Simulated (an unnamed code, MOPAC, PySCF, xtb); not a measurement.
Dimer: NH3 (SMILES N) (first 4 atoms) with NH3 (SMILES N); geometry from B3LYP-D3(BJ)/def2-TZVP.
(charge 0, multiplicity 1):
| atom | x (Å) | y (Å) | z (Å) |
|---|---|---|---|
| N | -0.2029 | -0.0362 | 0.2507 |
| H | 0.0198 | 0.1317 | 1.2308 |
| H | 0.6132 | -0.4550 | -0.1813 |
| H | -0.3397 | 0.8660 | -0.1911 |
| N | -0.0804 | 0.0749 | 3.4659 |
| H | -0.9030 | -0.5153 | 3.4090 |
| H | 0.6192 | -0.4267 | 4.0009 |
| H | -0.3335 | 0.9020 | 3.9942 |

```tsv
level	interaction energy (meV)	minus MP2/CBS(aug-cc-pVTZ, aug-cc-pVQZ) + ΔCCSD(T)/aug-cc-pVTZ	cost
GFN-FF	-223.4	-86.1	-
PM6	-95.0	42.3	-
GFN1-xTB	-117.3	20.1	-
HF/aug-cc-pVTZ	-62.7	74.6	-
PBE-D3(BJ)/def2-TZVPPD	-156.0	-18.7	×1
PBE-D4/def2-TZVPPD	-156.0	-18.7	×1
BLYP-D3(BJ)/def2-TZVPPD	-130.7	6.6	×1
BP86/6-31G* (no counterpoise)	-181.2	-43.9	-
B3LYP/3-21G (no counterpoise)	-343.7	-206.4	-
PBE0-D3(BJ)/def2-TZVPPD	-149.6	-12.3	×1
BHLYP-D4/def2-TZVPPD	-142.1	-4.8	×1
MP2/aug-cc-pVTZ	-130.1	7.2	-
CCSD(T)/aug-cc-pVDZ	-113.2	24.1	×5
MP2/CBS(aug-cc-pVTZ, aug-cc-pVQZ) + ΔCCSD(T)/aug-cc-pVTZ	-137.3	0.0	×70*
```

 The comparison column counts from a level with limits of its own.

The rows run from -343.7 (B3LYP/3-21G (no counterpoise)) to -62.7 meV (HF/aug-cc-pVTZ).

Monomers are frozen at their geometry in the pair; levels with a basis set take the counterpoise correction. Rows marked so take none.

Cores are frozen in the correlated methods. CBS: X⁻³ extrapolation of the correlation energy, Hartree–Fock from the larger set. Rows in 3-21G, 6-31G* carry no dispersion term and start afresh at each structure (6-31G* with six Cartesian d functions). The state reached by PM6 isn't checked.

The values were computed with the unnamed code with Gaussian orbitals; MOPAC for PM6 (differences of heats of formation); PySCF for 3-21G rows, 6-31G* rows, the dispersion terms; xtb for the GFN methods.

Costs are rough ratios of core time to PBE/def2-TZVPPD (about 1.3 s over the structures, on one shared machine); a dash marks a level with no comparable run of its own. A star marks coupled-cluster runs past 200 virtual orbitals, where the program's memory plan changes under this machine's limit, so their costs aren't comparable with smaller runs.
